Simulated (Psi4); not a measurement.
# C2H2S (SMILES C#CS) at BLYP/def2-SVPD

What is the vertical electron affinity of C2H2S at BLYP/def2-SVPD? The job is set up through a Python script.

The results are computed with Psi4 1.11.

### 1 Starting point

C2H2S has 5 atoms, charge 0, and is taken as a singlet. SMILES: `C#CS`. The shape is that of a PBE0-D4/def2-TZVP optimisation.

Bond lengths: C1–C2 1.204 Å, C2–S3 1.679 Å, C1–H4 1.064 Å, S3–H5 1.346 Å. Angles: C1–C2–S3 175.2°, C2–C1–H4 179.3°, C2–S3–H5 96.7°.

### 2 Energy and forces at BLYP/def2-SVPD

The input, run.py:

```python
import psi4

psi4.set_memory('1600 MB')
psi4.set_num_threads(1)
psi4.core.set_output_file('c2h2s.out', False)

mol = psi4.geometry("""
0 1
C     -1.196800    -0.342000     0.001900
C      0.000700    -0.223700     0.026100
S      1.678900    -0.197600     0.083400
H     -2.256800    -0.433400    -0.021800
H      1.823900     1.123100    -0.131000
units angstrom
symmetry c1
""")

psi4.set_options({
    'basis': 'def2-SVPD',
    'reference': 'rks',
    'puream': True,
    'e_convergence': 1e-09,
    'd_convergence': 1e-08,
    'scf_type': 'pk',
    'dft_radial_points': 99,
    'dft_spherical_points': 590,
})

E, wfn = psi4.gradient('blyp', molecule=mol, return_wfn=True)
psi4.oeprop(wfn, 'QUADRUPOLE', 'DIPOLE', 'LOWDIN_CHARGES', title='BLYP')
print('gradient / Eh bohr^-1')
print(E.np.round(6))
print(f'energy = {wfn.energy():.10f} Eh')
```

Command:

```sh
python run.py
```

c2h2s.out:

```text
[...]
  Running in c1 symmetry.
[...]
  Nuclear repulsion =   78.999381575899974
[...]
  Multiplicity = 1
[...]
  Nalpha       = 15
  Nbeta        = 15
[...]
    Number of basis functions: 83
[...]
   @RKS iter   1:  -474.98796815537571    4.76100e-02   8.77374e-03 ADIIS/DIIS
[...]
   @RKS iter  13:  -475.31706154968197   -1.08002e-12   1.64706e-09 DIIS
[...]
    Orbital Energies [Eh]
    ---------------------
    Doubly Occupied:
       1A    -88.149145     2A     -9.949879     3A     -9.931311
       4A     -7.720358     5A     -5.757267     6A     -5.752833
       7A     -5.745576     8A     -0.740610     9A     -0.648407
      10A     -0.486239    11A     -0.440552    12A     -0.360780
      13A     -0.305018    14A     -0.254832    15A     -0.209383
[...]
  @RKS Final Energy:  -475.31706154968197
   => Energetics <=
    Nuclear Repulsion Energy =             78.9993815758999745
    One-Electron Energy =                -809.1925514713435632
    Two-Electron Energy =                 292.0166193923238893
    DFT Exchange-Correlation Energy =     -37.1405110465622670
    Empirical Dispersion Energy =           0.0000000000000000
    VV10 Nonlocal Energy =                  0.0000000000000000
    Total Energy =                       -475.3170615496819664
[...]
  -Total Gradient:
     Atom            X                  Y                   Z
    ------   -----------------  -----------------  -----------------
       1        0.035945932171     0.003573284859     0.000725364545
       2       -0.028073255976    -0.003238206235    -0.000493395520
       3       -0.015066383730     0.009389259926    -0.002113762357
       4        0.009898921938     0.001008061449     0.000195380035
       5       -0.002705246386    -0.010732287642     0.001686393256
[...]
 Multipole Moments:
 ------------------------------------------------------------------------------------
     Multipole            Electronic (a.u.)      Nuclear  (a.u.)        Total (a.u.)
 ------------------------------------------------------------------------------------
 L = 1.  Multiply by 2.5417464519 to convert [e a0] to [Debye]
 Dipole X            :          1.6163047           -1.6366175           -0.0203128
 Dipole Y            :         -0.7532637            1.0482953            0.2950316
 Dipole Z            :          0.1846255           -0.2344416           -0.0498161
 Magnitude           :                                                    0.2998964
 L = 2.  Multiply by 1.3450342976 to convert [e a0^2] to [Debye ang]
 Quadrupole XX       :       -193.0880533          177.7755419          -15.3125114
 Quadrupole XY       :        -12.6951494           14.0058465            1.3106971
[...]
```

The script printed:

```text
gradient / Eh bohr^-1
[[ 0.035946  0.003573  0.000725]
 [-0.028073 -0.003238 -0.000493]
 [-0.015066  0.009389 -0.002114]
 [ 0.009899  0.001008  0.000195]
 [-0.002705 -0.010732  0.001686]]
energy = -475.3170615497 Eh
```

Wall time 13 s (1 thread of Intel Xeon 6975P-C (Granite Rapids), shared host); peak memory 0.92 GiB.

### 3 The doublet anion: the energy at UBLYP/def2-SVPD

The input, run.py:

```python
import psi4

psi4.set_memory('1600 MB')
psi4.set_num_threads(1)
psi4.set_output_file('c2h2s.out', False)

geom = psi4.geometry("""
-1 2
C     -2.26162423    -0.64628633     0.00359048
C      0.00132281    -0.42273173     0.04932185
S      3.17266119    -0.37340988     0.15760316
H     -4.26473392    -0.81900730    -0.04119603
H      3.44667148     2.12235141    -0.24755412
units bohr
symmetry c1
no_reorient
no_com
""")

options = {'basis': 'def2-SVPD', 'reference': 'uks', 'puream': True, 'e_convergence': 1e-09, 'd_convergence': 1e-08, 'scf_type': 'pk', 'dft_radial_points': 99, 'dft_spherical_points': 590, 'maxiter': 100}
psi4.set_options(options)

result, w = psi4.energy('BLYP', return_wfn=True)
psi4.oeprop(w, 'MULLIKEN_CHARGES', 'DIPOLE', 'LOWDIN_CHARGES', title='BLYP')
print(f'BLYP energy: {result:.10f} Eh')
for k, v in sorted(psi4.core.scalar_variables().items()):
    print(f'{k:45s} {v:18.10f}')
```

Command:

```sh
python run.py
```

c2h2s.out:

```text
[...]
  Running in c1 symmetry.
[...]
  Nuclear repulsion =   78.999381590977592
[...]
  Multiplicity = 2
[...]
  Nalpha       = 16
  Nbeta        = 15
[...]
    Number of basis functions: 83
[...]
   @UKS iter   1:  -474.56341600624393    4.72162e-01   1.22962e-02 DIIS/ADIIS
[...]
   @UKS iter  16:  -475.27241573526254   -2.89901e-12   6.58842e-09 DIIS
[...]
   @S^2 Observed:                7.505897116E-01
[...]
    Orbital Energies [Eh]
    ---------------------
    Alpha Occupied:
       1A    -87.945334     2A     -9.771266     3A     -9.746251
       4A     -7.518212     5A     -5.554690     6A     -5.550192
       7A     -5.544370     8A     -0.549310     9A     -0.466326
      10A     -0.309531    11A     -0.250257    12A     -0.171921
      13A     -0.123170    14A     -0.075543    15A     -0.027965
      16A      0.120624
    Alpha Virtual:
      17A      0.139396    18A      0.145124    19A      0.162884
      20A      0.163604    21A      0.172495    22A      0.194911
      23A      0.212384    24A      0.244060    25A      0.248669
[...]
  @UKS Final Energy:  -475.27241573526254
   => Energetics <=
    Nuclear Repulsion Energy =             78.9993815909775918
    One-Electron Energy =                -814.8408011499471968
    Two-Electron Energy =                 297.8681572331154825
    DFT Exchange-Correlation Energy =     -37.2991534094083832
    Empirical Dispersion Energy =           0.0000000000000000
    VV10 Nonlocal Energy =                  0.0000000000000000
    Total Energy =                       -475.2724157352625411
[...]
 Multipole Moments:
 ------------------------------------------------------------------------------------
     Multipole            Electronic (a.u.)      Nuclear  (a.u.)        Total (a.u.)
 ------------------------------------------------------------------------------------
 L = 1.  Multiply by 2.5417464519 to convert [e a0] to [Debye]
 Dipole X            :        -38.0523764           36.3827081           -1.6696683
 Dipole Y            :         10.3044999          -11.0853223           -0.7808224
 Dipole Z            :         -2.4607934            2.5503744            0.0895810
 Magnitude           :                                                    1.8453999
[...]
  Mulliken Charges: (a.u.)
   Center  Symbol    Alpha    Beta     Spin     Total
       1     C     4.15374  3.38988  0.76386 -1.54362
       2     C     1.54905  2.36316 -0.81411  2.08779
       3     S     9.46358  8.21111  1.25247 -1.67469
       4     H     0.49809  0.68076 -0.18267 -0.17885
       5     H     0.33554  0.35509 -0.01955  0.30937
   Total alpha = 16.00000, Total beta = 15.00000, Total charge = -1.00000
  Lowdin Charges: (a.u.)
   Center  Symbol    Alpha    Beta     Spin     Total
       1     C     3.07808  2.93408  0.14399 -0.01216
[...]
```

On the terminal:

```text
BLYP energy: -475.2724157353 Eh
CURRENT ENERGY                                   -475.2724157353
CURRENT REFERENCE ENERGY                         -475.2724157353
DD SOLVATION ENERGY                                 0.0000000000
DFT FUNCTIONAL TOTAL ENERGY                      -475.2724157353
DFT TOTAL ENERGY                                 -475.2724157353
DFT VV10 ENERGY                                     0.0000000000
DFT XC ENERGY                                     -37.2991534094
GRID ELECTRONS ALPHA                               15.9999994092
GRID ELECTRONS BETA                                14.9999998090
GRID ELECTRONS TOTAL                               30.9999992182
NUCLEAR REPULSION ENERGY                           78.9993815910
ONE-ELECTRON ENERGY                              -814.8408011499
PCM POLARIZATION ENERGY                             0.0000000000
PE ENERGY                                           0.0000000000
SCF ITERATION ENERGY                             -475.2724157353
SCF ITERATIONS                                     16.0000000000
SCF TOTAL ENERGY                                 -475.2724157353
TWO-ELECTRON ENERGY                               297.8681572331
XC GRID RADIAL POINTS                              99.0000000000
XC GRID SPHERICAL POINTS                          590.0000000000
XC GRID TOTAL POINTS                           282699.0000000000
```

Wall time 14 s (1 thread of Intel Xeon 6975P-C (Granite Rapids), shared host); peak memory 0.92 GiB.

### 4 Summary of results

Level: BLYP/def2-SVPD.

```
                                         quantity          value
                      singlet C2H2S: total energy  -475.31706 Eh
                     singlet C2H2S: dipole moment         0.76 D
                       singlet C2H2S: HOMO energy       -5.70 eV
                       singlet C2H2S: LUMO energy       -1.17 eV
                     singlet C2H2S: HOMO–LUMO gap        4.52 eV
          singlet C2H2S: largest force on an atom     1.858 eV/Å
                      doublet anion: total energy  -475.27242 Eh
doublet anion: HOMO energy (highest over α and β)        3.28 eV
 doublet anion: LUMO energy (lowest over α and β)        3.72 eV
                              doublet anion: ⟨S²⟩          0.751
vertical electron affinity (to the doublet anion)      -1.215 eV
```

What this shows: The anion lies 1.21 eV (117 kJ/mol) above the neutral: the electron isn't bound at this level, and such a value depends on the basis. The largest force (singlet C2H2S) is 1.86 eV/Å: the shape isn't a stationary point for this species at this level. Mulliken charges (doublet anion) run from -1.67 on S3 to +2.09 on C2; in a basis this large or diffuse they mean little. The HOMO (doublet anion) lies at positive energy, 3.28 eV, as semi-local functionals often give for anions; only total energies tell whether the electron is bound.
